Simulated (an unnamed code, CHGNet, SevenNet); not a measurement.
## 1T (CdI2-type) TaS2 (undistorted form, which takes a superstructure on cooling): properties by level of theory

```csv
level (code),lattice parameter a (Å),lattice parameter c (Å)
CHGNet 0.3.0,3.382,6.497
SevenNet-l3i5,3.376,6.715
LDA (unnamed code),3.293,5.726
```

Caveats: LDA has no dispersion term either, though it tends to give short spacings of layers, chains or molecules (LDA); the training data are PBE and PBE+U, which lack dispersion and tend to leave layers too far apart (CHGNet 0.3.0, SevenNet-l3i5). The unnamed code's density-functional and Hartree–Fock values are scalar-relativistic unless marked +SOC, with PAW data made under PBE.

The computed numbers hold no vibrational or temperature effects.

The unnamed code is a quantum-chemistry and plane-wave program.
